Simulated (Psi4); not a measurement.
# SCAN/def2-TZVPD (sweep point 3) run of C2N2 (bisisocyanide)

Aim: the vertical electron affinity of C2N2 (bisisocyanide) at SCAN/def2-TZVPD (sweep point 3), from 2 runs. 

Program for the calculation: Psi4 1.11.

4 further runs of the same task are left out: 4 set aside as unsound or not needed.

## 1. The system as given

C2N2 has 4 atoms, charge 0, and is taken as a singlet. As SMILES, `[C-]#[N+][N+]#[C-]`. Geometry: relaxed at PBE0-D4/def2-TZVP.

Bond lengths: C1–N2 1.175 Å, N2–N3 1.265 Å, N3–C4 1.175 Å. Angles: C1–N2–N3 180.0°, N2–N3–C4 180.0°.

## 2. A single-point energy at SCAN/def2-TZVPD (sweep point 3)

The input, c2n2.in:

```
memory 1600 MB

molecule system {
  C     -1.15658798     3.17492886     0.50143883
  N     -0.40472264     1.11112117     0.17549887
  N      0.40477934    -1.11112117    -0.17547997
  C      1.15653129    -3.17494776    -0.50147662
  units bohr
  symmetry c1
}

set globals {
  basis def2-TZVPD
  puream true
  scf_type pk
  dft_radial_points 35
  dft_spherical_points 110
}

result, w = energy('scan', return_wfn=True)
```

Started as:

```console
psi4 -n 1 c2n2.in c2n2.out
```

c2n2.out:

```text
Psi4 1.11 release

   => Loading Basis Set <=

    Name: DEF2-TZVPD
    Role: ORBITAL
    Keyword: BASIS

         ---------------------------------------------------------
                                   SCF
                              RKS Reference
                        1 Threads,   1525 MiB Core
         ---------------------------------------------------------

  ==> Geometry <==

    Molecular point group: c1
    Full point group: C1

    Geometry (in Bohr), charge = 0, multiplicity = 1:

       Center              X                  Y                   Z               Mass
    ------------   -----------------  -----------------  -----------------  -----------------
         C            0.000064906309    -0.000024176085     3.416042491992    12.000000000000
         N            0.000064906309    -0.000024176085     1.195492891483    14.003074004430
         N           -0.000012754189    -0.000003128325    -1.195498662866    14.003074004430
         C           -0.000125763809     0.000056038224    -3.416035757233    12.000000000000

  Running in c1 symmetry.

  Rotational constants: A = 1122904131.09358  B =      0.18807  C =      0.18807 [cm^-1]
  Rotational constants: A = 33663818955889.79297  B =   5638.22292  C =   5638.22292 [MHz]
  Nuclear repulsion =   81.806622810948639

  Charge       = 0
  Multiplicity = 1
  Electrons    = 26
  Nalpha       = 13
  Nbeta        = 13

  ==> Algorithm <==

  SCF Algorithm Type is PK.
  DIIS enabled.
  MOM disabled.
  Fractional occupation disabled.
  Guess Type is SAD.
  Energy threshold   = 1.00e-06
  Density threshold  = 1.00e-06
  Integral threshold = 1.00e-12

  ==> Primary Basis <==

  Basis Set: DEF2-TZVPD
    Blend: DEF2-TZVPD
    Number of shells: 52
    Number of basis functions: 148
    Number of Cartesian functions: 172
    Spherical Harmonics?: true
    Max angular momentum: 3

  ==> DFT Potential <==

   => LibXC <=

    Version 7.1.2

   => Composite Functional: SCAN <=

    Deriv               =              1
    GGA                 =           TRUE
    Meta                =           TRUE

    Exchange Hybrid     =          FALSE
    MP2 Hybrid          =          FALSE

   => Exchange Functionals <=

    1.0000   XC_MGGA_X_SCAN

   => Correlation Functionals <=

    1.0000   XC_MGGA_C_SCAN

   => LibXC Density Thresholds  <==

    XC_MGGA_C_SCAN:  1.00E-15
    XC_MGGA_X_SCAN:  1.00E-15

   => Molecular Quadrature <=

    Radial Scheme          =       TREUTLER
    Pruning Scheme         =           NONE
    Nuclear Scheme         =       TREUTLER

    Blocking Scheme        =         OCTREE
    BS radius alpha        =              1
    Pruning alpha          =              1
    Radial Points          =             35
    Spherical Points       =            110
    Total Points           =          15202
    Total Blocks           =            152
    Max Points             =            254
    Max Functions          =            145
    Weights Tolerance      =       1.00E-15

  ==> Integral Setup <==

  Using integral reordering PK algorithm.
  Sizing the integral batches needed.
  Building batch lookup table.
   Calculation information:
      Number of atoms:                   4
      Number of AO shells:              52
      Number of primitives:             88
      Number of atomic orbitals:       172
      Number of basis functions:       148

      Integral cutoff                 1.00e-12
      Number of threads:                 1

	Batch   1 pq = [       0,   11026] index = [             0,60791851] size =     60791851
  Task number: 3
  Buffer size: 30375000
  Buffer per thread: 2
  We computed 964256 shell quartets total.
  Whereas there are 950131 unique shell quartets.
     1.49 percent of shell quartets recomputed by reordering.

  ==> DiskJK: Disk-Based J/K Matrices <==

    J tasked:                  Yes
    K tasked:                   No
    wK tasked:                  No
    Memory [MiB]:             1029
    Schwarz Cutoff:          1E-12

  Cached 50.0% of DFT collocation blocks in 0.077 [GiB].

  Minimum eigenvalue in the overlap matrix is 5.3087268317E-06.
  Reciprocal condition number of the overlap matrix is 6.0807190940E-07.
    Using symmetric orthogonalization.

  ==> Pre-Iterations <==

  SCF Guess: Superposition of Atomic Densities via on-the-fly atomic UHF (no occupation information).

   -------------------------
    Irrep   Nso     Nmo
   -------------------------
     A        148     148
   -------------------------
    Total     148     148
   -------------------------

  ==> Iterations <==

                        Total Energy        Delta E     RMS |[F,P]|

   @RKS iter SAD:  -185.04184930300809   -1.85042e+02   0.00000e+00
   @RKS iter   1:  -185.37059532536361   -3.28746e-01   4.51030e-03 DIIS/ADIIS
   @RKS iter   2:  -185.27169859595324    9.88967e-02   5.46205e-03 DIIS/ADIIS
   @RKS iter   3:  -185.43127069271014   -1.59572e-01   3.37348e-03 DIIS/ADIIS
   @RKS iter   4:  -185.53721168564388   -1.05941e-01   1.99504e-04 DIIS/ADIIS
   @RKS iter   5:  -185.53755944543266   -3.47760e-04   3.13872e-05 DIIS
   @RKS iter   6:  -185.53756200361391   -2.55818e-06   1.77751e-05 DIIS
   @RKS iter   7:  -185.53756512921123   -3.12560e-06   1.27607e-06 DIIS
   @RKS iter   8:  -185.53756514387734   -1.46661e-08   1.70877e-07 DIIS
  Energy and wave function converged.

  ==> Post-Iterations <==

   Electrons on quadrature grid:
      Ntotal   =   25.9998720251 ; deviation = -1.280e-04

    Orbital Energies [Eh]
    ---------------------

    Doubly Occupied:

       1A    -14.295189     2A    -14.294941     3A    -10.148078
       4A    -10.148055     5A     -1.095403     6A     -0.926578
       7A     -0.790348     8A     -0.497945     9A     -0.497945
      10A     -0.344206    11A     -0.344206    12A     -0.342007
      13A     -0.327825

    Virtual:

      14A     -0.102770    15A     -0.102770    16A      0.023841
      17A      0.023841    18A      0.024772    19A      0.053758
      20A      0.119015    21A      0.140174    22A      0.141023
      23A      0.141023    24A      0.180536    25A      0.183794
      26A      0.183978    27A      0.244887    28A      0.244887
      29A      0.254682    30A      0.255199    31A      0.267428
      32A      0.296996    33A      0.296996    34A      0.311417
      35A      0.351181    36A      0.351181    37A      0.385551
      38A      0.396087    39A      0.396843    40A      0.400129
      41A      0.418196    42A      0.452048    43A      0.515615
      44A      0.550419    45A      0.551545    46A      0.588787
      47A      0.588787    48A      0.669223    49A      0.669223
      50A      0.673953    51A      0.673953    52A      0.755232
      53A      0.783363    54A      0.815166    55A      0.815231
      56A      0.826022    57A      0.833281    58A      0.917255
      59A      0.917255    60A      0.926444    61A      0.926444
      62A      0.946646    63A      0.946782    64A      1.042718
      65A      1.093732    66A      1.122107    67A      1.122107
      68A      1.190111    69A      1.190366    70A      1.313736
      71A      1.348631    72A      1.445695    73A      1.445695
      74A      1.470816    75A      1.472758    76A      1.499741
      77A      1.658637    78A      1.777451    79A      1.864172
      80A      1.864172    81A      1.869447    82A      1.897845
      83A      1.897845    84A      2.015997    85A      2.185823
      86A      2.185823    87A      2.328767    88A      2.328767
      89A      2.505751    90A      2.621817    91A      2.621817
      92A      2.691352    93A      2.691383    94A      2.697374
      95A      2.697374    96A      2.700958    97A      2.700958
      98A      2.858838    99A      2.881897   100A      2.935010
     101A      2.936437   102A      3.081824   103A      3.081824
     104A      3.110337   105A      3.111234   106A      3.121875
     107A      3.151251   108A      3.202876   109A      3.202898
     110A      3.296071   111A      3.296071   112A      3.714236
     113A      3.714236   114A      3.799155   115A      3.799155
     116A      3.907263   117A      4.095633   118A      4.095633
     119A      4.113036   120A      4.157246   121A      4.158361
     122A      4.207137   123A      4.272233   124A      4.326103
     125A      4.326103   126A      4.386923   127A      4.386923
     128A      4.603944   129A      4.609464   130A      4.727472
     131A      4.733455   132A      5.073855   133A      5.152773
     134A      5.152773   135A      5.186460   136A      5.191854
     137A      5.393848   138A      5.722996   139A      5.722996
     140A      6.171259   141A      6.888688   142A      6.888688
     143A      6.916652   144A      7.937308   145A     22.182504
     146A     22.357295   147A     33.088308   148A     33.754466

    Final Occupation by Irrep:
              A
    DOCC [    13 ]
    NA   [    13 ]
    NB   [    13 ]

  @RKS Final Energy:  -185.53756514387734

   => Energetics <=

    Nuclear Repulsion Energy =             81.8066228109486389
    One-Electron Energy =                -410.6641971930242221
    Two-Electron Energy =                 167.7347110600522342
    DFT Exchange-Correlation Energy =     -24.4147018218539706
    Empirical Dispersion Energy =           0.0000000000000000
    VV10 Nonlocal Energy =                  0.0000000000000000
    Total Energy =                       -185.5375651438773446

Computation Completed

Properties will be evaluated at   0.000000,   0.000000,   0.000000 [a0]

Properties computed using the SCF density matrix

 Multipole Moments:

 ------------------------------------------------------------------------------------
     Multipole            Electronic (a.u.)      Nuclear  (a.u.)        Total (a.u.)
 ------------------------------------------------------------------------------------

 L = 1.  Multiply by 2.5417464519 to convert [e a0] to [Debye]
 Dipole X            :          0.0000155           -0.0000001            0.0000154
 Dipole Y            :         -0.0000081            0.0000000           -0.0000081
 Dipole Z            :         -0.0001714            0.0000000           -0.0001714
 Magnitude           :                                                    0.0001723

 ------------------------------------------------------------------------------------

	total time  =         17 seconds =       0.28 minutes

    Psi4 run time: 0:00:17.48
```

It took 20 s on 1 thread of Intel Xeon at 2.70GHz, shared host; peak memory 1.2 GiB.

[end of part 1 of 2]
